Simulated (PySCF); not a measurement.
# NH₂−: magnetic properties

What do calculations give for the magnetic properties of NH₂− (`[NH2-]`)?

Programs: PySCF 2.14.0, with routines of our own; each step states its level. All values are computed. Atoms count from 0.

### 1 The starting structure

3 atoms, charge -1, multiplicity 1; geometry from: GFN2-xTB.

### 2 Geometry optimisation at PBE0-D3(BJ)/def2-SVP

What the job is given:

```
{"job": {"xc": "PBE0", "basis": "def2-SVP", "d3": "d3bj", "grid": 1, "kind": "geom"}, "charge": -1, "multiplicity": 1}
N      0.004885     0.445774    -0.002472
H     -0.807996    -0.222207    -0.011376
H      0.814592    -0.226105     0.001294
```

The run is started by

```
$ OMP_NUM_THREADS=1 python excited_run.py task.json out
```

This one command runs all jobs of the session in turn.

Log:

```text
step   0  E = -55.73093359  max force = 0.007423
step   1  E = -55.73151445  max force = 0.002616
step   2  E = -55.73155880  max force = 0.000669
step   3  E = -55.73156024  max force = 0.000129
optimisation converged
```

Wall time 1 s (1 thread of Arm Neoverse V1, shared host).

Step by step:

| step | energy from step 0 (eV) | largest force component (eV/Å) |
| --- | --- | --- |
| 0 | 0.0000 | 0.3817 |
| 1 | -0.0158 | 0.1345 |
| 2 | -0.0170 | 0.0344 |
| 3 | -0.0171 | 0.0066 |

Distances of close pairs at the start and the end, largest changes first:

| bond | before (Å) | after (Å) | change (Å) |
| --- | --- | --- | --- |
| N0–H2 | 1.052 | 1.051 | -0.001 |
| N0–H1 | 1.052 | 1.051 | -0.001 |

The next job starts from the end point, and lists it.

| at the end point | value |
| --- | --- |
| point group (found at 0.08 Å tolerance) | C2v |
| rotational constants (GHz, main isotopes) | 580.6, 410.2, 240.4 |

### 3 Magnetic properties: GIAO LC-wPBE/aug-pcSseg-2

What the job is given:

```
{"job": {"kind": "mag", "xc": "LC-wPBE", "basis": "aug-pcSseg-2"}, "charge": -1, "multiplicity": 1}
N      0.005015     0.467729    -0.002286
H     -0.775953    -0.232908    -0.069280
H      0.782447    -0.237350     0.058982
```

Method: GIAO LC-wPBE/aug-pcSseg-2 magnetisability, rotational g tensor and spin-rotation constants, non-relativistic, gas phase.

Log:

```text
coarse grid: 2304 points
cycle   1  E = -55.7512378330  dE = -1.712e-01  |g| = 6.994e-01  |ddm| = 9.952e-01
cycle   2  E = -54.7755329269  dE =  9.757e-01  |g| = 1.530e+00  |ddm| = 2.325e+02
cycle   3  E = -55.8565741748  dE = -1.081e+00  |g| = 3.108e-01  |ddm| = 2.325e+02
cycle   4  E = -55.8842482767  dE = -2.767e-02  |g| = 1.003e-01  |ddm| = 1.814e-01
cycle   5  E = -55.8883752282  dE = -4.127e-03  |g| = 1.818e-02  |ddm| = 1.305e-01
cycle   6  E = -55.8885225609  dE = -1.473e-04  |g| = 1.432e-02  |ddm| = 4.082e-02
cycle   7  E = -55.8885824550  dE = -5.989e-05  |g| = 6.262e-03  |ddm| = 1.808e-02
cycle   8  E = -55.8885960281  dE = -1.357e-05  |g| = 9.061e-04  |ddm| = 1.038e-02
cycle   9  E = -55.8885963583  dE = -3.302e-07  |g| = 4.274e-05  |ddm| = 1.457e-03
final grid: 21736 points
cycle  10  E = -55.8906908920  dE = -1.732e-05  |g| = 4.154e-03  |ddm| = 1.582e-02
cycle  11  E = -55.8906893662  dE =  1.526e-06  |g| = 5.517e-03  |ddm| = 5.306e-03
cycle  12  E = -55.8906950803  dE = -5.714e-06  |g| = 2.650e-04  |ddm| = 2.814e-03
cycle  13  E = -55.8906951267  dE = -4.635e-08  |g| = 8.460e-05  |ddm| = 4.500e-04
cycle  14  E = -55.8906951521  dE = -2.538e-08  |g| = 2.468e-05  |ddm| = 2.448e-04
cycle  15  E = -55.8906951531  dE = -9.790e-10  |g| = 5.080e-06  |ddm| = 1.142e-04
converged SCF energy = -55.8906951531

Magnetisability tensor (1e-30 J/T^2)
     -421.64        0.09       -2.67
        0.09     -390.35        0.00
       -2.67        0.00     -389.43
isotropic -400.47   principal values    -421.86   -390.35   -389.21
isotropic susceptibility -24.117 1e-6 cm^3/mol

Inertial axes            a          b          c
rot. const./GHz    580.5792   410.1746   240.3613
chi total           -25.405    -23.507    -23.439
chi diamagnetic     -27.381    -27.590    -28.193
chi paramagnetic      1.976      4.082      4.754
quadrupole/D A        3.350      0.730     -4.080
g nuclear            0.9371     0.9995     0.9736
g electronic        -0.5390    -0.7867    -0.5369
g total              0.3981     0.2128     0.4368

Spin-rotation constants (kHz, H = +C I.J)
atom  isotope        aa         bb         cc
  0    14N       -1.550      5.853      6.443
  1     1H      -24.938    -20.854    -25.113
  2     1H      -24.938    -20.854    -25.113
```

Run time: 2.2 s. Hardware: 1 thread of Arm Neoverse V1, shared host.

From this job:

| quantity | value |
| --- | --- |
| magnetisability | -400·10⁻³⁰ J/T² |
| molar susceptibility | -24.1·10⁻⁶ cm³/mol |
| rotational g (a, b, c) | 0.3981, 0.2128, 0.4368 |

### 4 Magnetic properties: GIAO B3LYP/ANO-RCC-VDZP

What the job is given:

```
{"job": {"kind": "mag", "xc": "B3LYP", "basis": "ANO-RCC-VDZP"}, "charge": -1, "multiplicity": 1}
N      0.005015     0.467729    -0.002286
H     -0.775953    -0.232908    -0.069280
H      0.782447    -0.237350     0.058982
```

With the program's defaults for keys left out, this is: GIAO B3LYP/ANO-RCC-VDZP magnetisability, rotational g tensor and spin-rotation constants, non-relativistic, gas phase.

Log:

```text
coarse grid: 2304 points
cycle   1  E = -55.7505013586  dE = -1.814e-02  |g| = 7.330e-01  |ddm| = 2.130e+00
cycle   2  E = -54.7805839460  dE =  9.699e-01  |g| = 1.609e+00  |ddm| = 7.300e+00
cycle   3  E = -55.8601742310  dE = -1.080e+00  |g| = 2.896e-01  |ddm| = 7.163e+00
cycle   4  E = -55.8816498604  dE = -2.148e-02  |g| = 4.775e-02  |ddm| = 4.113e-01
cycle   5  E = -55.8822315810  dE = -5.817e-04  |g| = 4.793e-03  |ddm| = 8.421e-02
cycle   6  E = -55.8822404908  dE = -8.910e-06  |g| = 4.739e-04  |ddm| = 1.506e-02
final grid: 21736 points
cycle   7  E = -55.8814687216  dE = -2.429e-06  |g| = 3.547e-03  |ddm| = 1.502e-02
cycle   8  E = -55.8814637089  dE =  5.013e-06  |g| = 5.876e-03  |ddm| = 9.734e-03
cycle   9  E = -55.8814716553  dE = -7.946e-06  |g| = 4.725e-05  |ddm| = 6.408e-03
cycle  10  E = -55.8814716559  dE = -6.632e-10  |g| = 1.650e-05  |ddm| = 1.118e-04
converged SCF energy = -55.8814716559

Magnetisability tensor (1e-30 J/T^2)
     -325.90        0.17       -0.93
        0.17     -258.48        0.23
       -0.93        0.23     -314.71
isotropic -299.70   principal values    -325.97   -314.63   -258.48
isotropic susceptibility -18.048 1e-6 cm^3/mol

Inertial axes            a          b          c
rot. const./GHz    580.5792   410.1746   240.3613
chi total           -19.631    -15.566    -18.948
chi diamagnetic     -21.865    -23.006    -25.586
chi paramagnetic      2.234      7.440      6.638
quadrupole/D A        1.175      0.139     -1.314
g nuclear            0.9371     0.9995     0.9736
g electronic        -0.6094    -1.4337    -0.7496
g total              0.3276    -0.4342     0.2240

Spin-rotation constants (kHz, H = +C I.J)
atom  isotope        aa         bb         cc
  0    14N      -15.785    -27.971     -0.635
  1     1H      -21.218    -26.695    -25.913
  2     1H      -21.218    -26.695    -25.913
```

Run time: 0.52 s. Hardware: 1 thread of Arm Neoverse V1, shared host.

In short:

| quantity | value |
| --- | --- |
| magnetisability | -300·10⁻³⁰ J/T² |
| molar susceptibility | -18.0·10⁻⁶ cm³/mol |
| rotational g (a, b, c) | 0.3276, -0.4342, 0.2240 |

### 5 Magnetic properties: GIAO B3LYP/6-311+G(2d,p)

What the job is given:

```
{"job": {"kind": "mag", "xc": "B3LYP", "basis": "6-311+G(2d,p)"}, "charge": -1, "multiplicity": 1}
N      0.005015     0.467729    -0.002286
H     -0.775953    -0.232908    -0.069280
H      0.782447    -0.237350     0.058982
```

With the program's defaults for keys left out, this is: GIAO B3LYP/6-311+G(2d,p) magnetisability, rotational g tensor and spin-rotation constants, non-relativistic, gas phase.

Log:

```text
coarse grid: 2304 points
cycle   1  E = -55.7799540397  dE = -4.780e-02  |g| = 7.229e-01  |ddm| = 1.002e+00
cycle   2  E = -54.9196920325  dE =  8.603e-01  |g| = 1.783e+00  |ddm| = 2.485e+00
cycle   3  E = -55.9262111200  dE = -1.007e+00  |g| = 6.697e-02  |ddm| = 2.120e+00
cycle   4  E = -55.9279997281  dE = -1.789e-03  |g| = 1.723e-02  |ddm| = 1.028e-01
cycle   5  E = -55.9280683845  dE = -6.866e-05  |g| = 4.286e-03  |ddm| = 1.481e-02
cycle   6  E = -55.9280729419  dE = -4.557e-06  |g| = 1.022e-03  |ddm| = 3.886e-03
final grid: 21736 points
cycle   7  E = -55.9251686767  dE = -6.689e-06  |g| = 1.395e-03  |ddm| = 4.422e-03
cycle   8  E = -55.9251673043  dE =  1.372e-06  |g| = 2.792e-03  |ddm| = 2.716e-03
cycle   9  E = -55.9251690817  dE = -1.777e-06  |g| = 2.141e-04  |ddm| = 1.970e-03
cycle  10  E = -55.9251690930  dE = -1.128e-08  |g| = 2.729e-05  |ddm| = 1.997e-04
cycle  11  E = -55.9251690932  dE = -2.167e-10  |g| = 8.840e-06  |ddm| = 3.469e-05
converged SCF energy = -55.9251690932

Magnetisability tensor (1e-30 J/T^2)
     -415.71        0.08       -3.12
        0.08     -389.56       -0.04
       -3.12       -0.04     -378.11
isotropic -394.46   principal values    -415.96   -389.56   -377.86
isotropic susceptibility -23.755 1e-6 cm^3/mol

Inertial axes            a          b          c
rot. const./GHz    580.5792   410.1746   240.3613
chi total           -25.050    -23.460    -22.755
chi diamagnetic     -26.904    -27.067    -27.977
chi paramagnetic      1.854      3.607      5.222
quadrupole/D A        3.228      0.530     -3.758
g nuclear            0.9371     0.9995     0.9736
g electronic        -0.5057    -0.6950    -0.5897
g total              0.4313     0.3044     0.3839

Spin-rotation constants (kHz, H = +C I.J)
atom  isotope        aa         bb         cc
  0    14N        4.594      8.989      7.173
  1     1H      -28.948    -22.575    -26.425
  2     1H      -28.948    -22.575    -26.425
```

Run time: 0.49 s. Hardware: 1 thread of Arm Neoverse V1, shared host.

In short:

| quantity | value |
| --- | --- |
| magnetisability | -394·10⁻³⁰ J/T² |
| molar susceptibility | -23.8·10⁻⁶ cm³/mol |
| rotational g (a, b, c) | 0.4313, 0.3044, 0.3839 |

### 6 Magnetic properties: GIAO B3LYP/def2-TZVP

What the job is given:

```
{"job": {"kind": "mag", "xc": "B3LYP", "basis": "def2-TZVP"}, "charge": -1, "multiplicity": 1}
N      0.005015     0.467729    -0.002286
H     -0.775953    -0.232908    -0.069280
H      0.782447    -0.237350     0.058982
```

Method: GIAO B3LYP/def2-TZVP magnetisability, rotational g tensor and spin-rotation constants, non-relativistic, gas phase.

Log:

```text
coarse grid: 2304 points
cycle   1  E = -55.7709398922  dE = -3.680e-02  |g| = 7.368e-01  |ddm| = 1.037e+00
cycle   2  E = -55.3645684340  dE =  4.064e-01  |g| = 1.422e+00  |ddm| = 5.165e+00
cycle   3  E = -55.9119001667  dE = -5.473e-01  |g| = 2.978e-02  |ddm| = 4.430e+00
cycle   4  E = -55.9122171353  dE = -3.170e-04  |g| = 5.932e-03  |ddm| = 7.314e-02
cycle   5  E = -55.9122250951  dE = -7.960e-06  |g| = 1.190e-03  |ddm| = 7.926e-03
final grid: 21736 points
cycle   6  E = -55.9095109954  dE = -9.981e-06  |g| = 2.579e-03  |ddm| = 7.564e-03
cycle   7  E = -55.9095083749  dE =  2.621e-06  |g| = 4.314e-03  |ddm| = 6.846e-03
cycle   8  E = -55.9095123565  dE = -3.982e-06  |g| = 3.502e-04  |ddm| = 4.876e-03
cycle   9  E = -55.9095123843  dE = -2.785e-08  |g| = 3.039e-05  |ddm| = 4.554e-04
cycle  10  E = -55.9095123846  dE = -2.484e-10  |g| = 3.001e-06  |ddm| = 3.067e-05
converged SCF energy = -55.9095123846

Magnetisability tensor (1e-30 J/T^2)
     -359.15        0.03       -1.17
        0.03     -350.89       -0.02
       -1.17       -0.02     -345.04
isotropic -351.69   principal values    -359.24   -350.89   -344.94
isotropic susceptibility -21.179 1e-6 cm^3/mol

Inertial axes            a          b          c
rot. const./GHz    580.5792   410.1746   240.3613
chi total           -21.634    -21.131    -20.773
chi diamagnetic     -23.506    -24.220    -26.395
chi paramagnetic      1.872      3.089      5.623
quadrupole/D A        1.887      0.127     -2.014
g nuclear            0.9371     0.9995     0.9736
g electronic        -0.5105    -0.5953    -0.6349
g total              0.4265     0.4042     0.3387

Spin-rotation constants (kHz, H = +C I.J)
atom  isotope        aa         bb         cc
  0    14N       10.315      6.881      6.128
  1     1H      -31.746    -24.110    -26.396
  2     1H      -31.746    -24.110    -26.396
```

It took 0.54 s on 1 thread of Arm Neoverse V1, shared host.

Key values:

| quantity | value |
| --- | --- |
| magnetisability | -352·10⁻³⁰ J/T² |
| molar susceptibility | -21.2·10⁻⁶ cm³/mol |
| rotational g (a, b, c) | 0.4265, 0.4042, 0.3387 |

### 7 Magnetic properties: GIAO B3LYP/6-31++G**

What the job is given:

```
{"job": {"kind": "mag", "xc": "B3LYP", "basis": "6-31++G**"}, "charge": -1, "multiplicity": 1}
N      0.005015     0.467729    -0.002286
H     -0.775953    -0.232908    -0.069280
H      0.782447    -0.237350     0.058982
```

Method: GIAO B3LYP/6-31++G** magnetisability, rotational g tensor and spin-rotation constants, non-relativistic, gas phase.

Log:

```text
coarse grid: 2304 points
cycle   1  E = -55.7709984192  dE = -4.879e-02  |g| = 7.010e-01  |ddm| = 1.269e+00
cycle   2  E = -54.3383472148  dE =  1.433e+00  |g| = 1.886e+00  |ddm| = 1.492e+01
cycle   3  E = -55.9000163422  dE = -1.562e+00  |g| = 2.101e-01  |ddm| = 1.485e+01
cycle   4  E = -55.9161373326  dE = -1.612e-02  |g| = 3.202e-02  |ddm| = 3.288e-01
cycle   5  E = -55.9163384933  dE = -2.012e-04  |g| = 1.447e-02  |ddm| = 4.786e-02
cycle   6  E = -55.9163884128  dE = -4.992e-05  |g| = 4.773e-03  |ddm| = 1.074e-02
cycle   7  E = -55.9163940891  dE = -5.676e-06  |g| = 8.403e-04  |ddm| = 3.446e-03
final grid: 21736 points
cycle   8  E = -55.9074524878  dE = -3.797e-06  |g| = 1.829e-03  |ddm| = 5.348e-03
cycle   9  E = -55.9074491877  dE =  3.300e-06  |g| = 4.103e-03  |ddm| = 5.526e-03
cycle  10  E = -55.9074533463  dE = -4.159e-06  |g| = 6.759e-05  |ddm| = 3.688e-03
cycle  11  E = -55.9074533479  dE = -1.565e-09  |g| = 2.361e-05  |ddm| = 2.321e-04
cycle  12  E = -55.9074533481  dE = -1.937e-10  |g| = 5.591e-06  |ddm| = 8.798e-05
converged SCF energy = -55.9074533481

Magnetisability tensor (1e-30 J/T^2)
     -418.21        0.17       -3.63
        0.17     -355.59        0.09
       -3.63        0.09     -374.35
isotropic -382.72   principal values    -418.51   -374.05   -355.59
isotropic susceptibility -23.048 1e-6 cm^3/mol

Inertial axes            a          b          c
rot. const./GHz    580.5792   410.1746   240.3613
chi total           -25.204    -21.414    -22.526
chi diamagnetic     -27.234    -27.362    -28.302
chi paramagnetic      2.030      5.949      5.776
quadrupole/D A        3.250      0.494     -3.744
g nuclear            0.9371     0.9995     0.9736
g electronic        -0.5538    -1.1463    -0.6522
g total              0.3833    -0.1468     0.3214

Spin-rotation constants (kHz, H = +C I.J)
atom  isotope        aa         bb         cc
  0    14N        1.053     -8.103      5.020
  1     1H      -29.314    -20.462    -25.693
  2     1H      -29.314    -20.462    -25.693
```

Run time: 0.41 s. Hardware: 1 thread of Arm Neoverse V1, shared host.

In short:

| quantity | value |
| --- | --- |
| magnetisability | -383·10⁻³⁰ J/T² |
| molar susceptibility | -23.0·10⁻⁶ cm³/mol |
| rotational g (a, b, c) | 0.3833, -0.1468, 0.3214 |

### 8 Magnetic properties: GIAO B3LYP/aug-pcSseg-1

What the job is given:

```
{"job": {"kind": "mag", "xc": "B3LYP", "basis": "aug-pcSseg-1"}, "charge": -1, "multiplicity": 1}
N      0.005015     0.467729    -0.002286
H     -0.775953    -0.232908    -0.069280
H      0.782447    -0.237350     0.058982
```

With the program's defaults for keys left out, this is: GIAO B3LYP/aug-pcSseg-1 magnetisability, rotational g tensor and spin-rotation constants, non-relativistic, gas phase.

Log:

```text
coarse grid: 2304 points
cycle   1  E = -55.7563784651  dE = -5.464e-02  |g| = 7.125e-01  |ddm| = 1.383e+00
cycle   2  E = -52.6768257563  dE =  3.080e+00  |g| = 2.039e+00  |ddm| = 8.819e+01
cycle   3  E = -55.8481308072  dE = -3.171e+00  |g| = 4.068e-01  |ddm| = 8.818e+01
cycle   4  E = -55.9021434258  dE = -5.401e-02  |g| = 6.225e-02  |ddm| = 4.942e-01
cycle   5  E = -55.9025865552  dE = -4.431e-04  |g| = 4.513e-02  |ddm| = 5.999e-02
cycle   6  E = -55.9030827411  dE = -4.962e-04  |g| = 1.238e-02  |ddm| = 2.814e-02
cycle   7  E = -55.9031202777  dE = -3.754e-05  |g| = 1.387e-03  |ddm| = 8.318e-03
cycle   8  E = -55.9031207571  dE = -4.794e-07  |g| = 1.822e-05  |ddm| = 1.061e-03
final grid: 21736 points
cycle   9  E = -55.9079681601  dE = -5.345e-06  |g| = 3.161e-03  |ddm| = 1.324e-02
cycle  10  E = -55.9079570205  dE =  1.114e-05  |g| = 7.555e-03  |ddm| = 8.906e-03
cycle  11  E = -55.9079705865  dE = -1.357e-05  |g| = 1.006e-04  |ddm| = 5.472e-03
cycle  12  E = -55.9079705918  dE = -5.343e-09  |g| = 3.813e-05  |ddm| = 4.834e-04
cycle  13  E = -55.9079705925  dE = -6.640e-10  |g| = 8.820e-06  |ddm| = 2.089e-04
converged SCF energy = -55.9079705925

Magnetisability tensor (1e-30 J/T^2)
     -432.61        0.23       -3.61
        0.23     -347.28        0.18
       -3.61        0.18     -389.02
isotropic -389.64   principal values    -432.90   -388.73   -347.28
isotropic susceptibility -23.464 1e-6 cm^3/mol

Inertial axes            a          b          c
rot. const./GHz    580.5792   410.1746   240.3613
chi total           -26.070    -20.914    -23.410
chi diamagnetic     -28.211    -28.404    -28.709
chi paramagnetic      2.141      7.490      5.299
quadrupole/D A        3.536      0.890     -4.426
g nuclear            0.9371     0.9995     0.9736
g electronic        -0.5839    -1.4433    -0.5984
g total              0.3532    -0.4439     0.3753

Spin-rotation constants (kHz, H = +C I.J)
atom  isotope        aa         bb         cc
  0    14N       -1.185     -4.427      7.152
  1     1H      -26.055    -20.754    -26.064
  2     1H      -26.055    -20.754    -26.064
```

It took 0.54 s on 1 thread of Arm Neoverse V1, shared host.

From this job:

| quantity | value |
| --- | --- |
| magnetisability | -390·10⁻³⁰ J/T² |
| molar susceptibility | -23.5·10⁻⁶ cm³/mol |
| rotational g (a, b, c) | 0.3532, -0.4439, 0.3753 |

### 9 Magnetic properties: GIAO B3LYP/pcSseg-0

What the job is given:

```
{"job": {"kind": "mag", "xc": "B3LYP", "basis": "pcSseg-0"}, "charge": -1, "multiplicity": 1}
N      0.005015     0.467729    -0.002286
H     -0.775953    -0.232908    -0.069280
H      0.782447    -0.237350     0.058982
```

With the program's defaults for keys left out, this is: GIAO B3LYP/pcSseg-0 magnetisability, rotational g tensor and spin-rotation constants, non-relativistic, gas phase.

Log:

```text
coarse grid: 2304 points
cycle   1  E = -55.5749430170  dE =  2.876e-03  |g| = 7.083e-01  |ddm| = 1.412e+00
cycle   2  E = -55.4099251267  dE =  1.650e-01  |g| = 1.044e+00  |ddm| = 4.049e+00
cycle   3  E = -55.6975804844  dE = -2.877e-01  |g| = 3.210e-02  |ddm| = 3.007e+00
cycle   4  E = -55.6979653060  dE = -3.848e-04  |g| = 5.904e-03  |ddm| = 1.056e-01
cycle   5  E = -55.6979742968  dE = -8.991e-06  |g| = 2.503e-04  |ddm| = 1.373e-02
final grid: 21736 points
cycle   6  E = -55.6957065509  dE = -8.606e-07  |g| = 1.258e-03  |ddm| = 2.690e-03
cycle   7  E = -55.6957061369  dE =  4.140e-07  |g| = 1.869e-03  |ddm| = 5.029e-03
cycle   8  E = -55.6957068997  dE = -7.628e-07  |g| = 1.197e-05  |ddm| = 2.979e-03
cycle   9  E = -55.6957068998  dE = -8.577e-11  |g| = 2.789e-06  |ddm| = 6.000e-05
converged SCF energy = -55.6957068998

Magnetisability tensor (1e-30 J/T^2)
     -297.28       -0.01        0.66
       -0.01     -299.32        0.02
        0.66        0.02     -305.24
isotropic -300.61   principal values    -305.29   -299.32   -297.23
isotropic susceptibility -18.103 1e-6 cm^3/mol

Inertial axes            a          b          c
rot. const./GHz    580.5792   410.1746   240.3613
chi total           -17.900    -18.026    -18.385
chi diamagnetic     -21.040    -22.333    -25.492
chi paramagnetic      3.140      4.307      7.107
quadrupole/D A        0.675     -0.103     -0.572
g nuclear            0.9371     0.9995     0.9736
g electronic        -0.8565    -0.8300    -0.8026
g total              0.0805     0.1694     0.1711

Spin-rotation constants (kHz, H = +C I.J)
atom  isotope        aa         bb         cc
  0    14N       35.334     17.518      8.581
  1     1H      -34.443    -26.929    -27.628
  2     1H      -34.443    -26.928    -27.628
```

It took 0.27 s on 1 thread of Arm Neoverse V1, shared host.

Key values:

| quantity | value |
| --- | --- |
| magnetisability | -301·10⁻³⁰ J/T² |
| molar susceptibility | -18.1·10⁻⁶ cm³/mol |
| rotational g (a, b, c) | 0.0805, 0.1694, 0.1711 |

### 10 Magnetic properties: GIAO B3LYP/cc-pVDZ

What the job is given:

```
{"job": {"kind": "mag", "xc": "B3LYP", "basis": "cc-pVDZ"}, "charge": -1, "multiplicity": 1}
N      0.005015     0.467729    -0.002286
H     -0.775953    -0.232908    -0.069280
H      0.782447    -0.237350     0.058982
```

With the program's defaults for keys left out, this is: GIAO B3LYP/cc-pVDZ magnetisability, rotational g tensor and spin-rotation constants, non-relativistic, gas phase.

Log:

```text
coarse grid: 2304 points
cycle   1  E = -55.7014237221  dE =  1.401e-02  |g| = 7.514e-01  |ddm| = 2.592e+00
cycle   2  E = -55.5253437955  dE =  1.761e-01  |g| = 1.096e+00  |ddm| = 3.013e+00
cycle   3  E = -55.8385456561  dE = -3.132e-01  |g| = 2.728e-02  |ddm| = 1.940e+00
cycle   4  E = -55.8388092348  dE = -2.636e-04  |g| = 4.429e-03  |ddm| = 7.371e-02
cycle   5  E = -55.8388137900  dE = -4.555e-06  |g| = 8.006e-04  |ddm| = 7.001e-03
final grid: 21736 points
cycle   6  E = -55.8424858548  dE = -2.614e-06  |g| = 2.319e-03  |ddm| = 7.977e-03
cycle   7  E = -55.8424843213  dE =  1.534e-06  |g| = 3.508e-03  |ddm| = 8.451e-03
cycle   8  E = -55.8424871030  dE = -2.782e-06  |g| = 8.452e-05  |ddm| = 5.080e-03
cycle   9  E = -55.8424871047  dE = -1.730e-09  |g| = 1.566e-05  |ddm| = 1.473e-04
cycle  10  E = -55.8424871048  dE = -7.100e-11  |g| = 7.501e-07  |ddm| = 2.900e-05
converged SCF energy = -55.8424871048

Magnetisability tensor (1e-30 J/T^2)
     -311.00        0.00        0.05
        0.00     -309.66        0.01
        0.05        0.01     -311.57
isotropic -310.74   principal values    -311.57   -310.99   -309.66
isotropic susceptibility -18.713 1e-6 cm^3/mol

Inertial axes            a          b          c
rot. const./GHz    580.5792   410.1746   240.3613
chi total           -18.728    -18.648    -18.763
chi diamagnetic     -20.985    -22.294    -25.067
chi paramagnetic      2.257      3.646      6.303
quadrupole/D A        0.876      0.125     -1.001
g nuclear            0.9371     0.9995     0.9736
g electronic        -0.6155    -0.7027    -0.7118
g total              0.3216     0.2968     0.2619

Spin-rotation constants (kHz, H = +C I.J)
atom  isotope        aa         bb         cc
  0    14N       20.598     10.666      6.061
  1     1H      -34.477    -24.257    -25.969
  2     1H      -34.477    -24.257    -25.969
```

Run time: 0.36 s. Hardware: 1 thread of Arm Neoverse V1, shared host.

Key values:

| quantity | value |
| --- | --- |
| magnetisability | -311·10⁻³⁰ J/T² |
| molar susceptibility | -18.7·10⁻⁶ cm³/mol |
| rotational g (a, b, c) | 0.3216, 0.2968, 0.2619 |

[end of part 1 of 2]
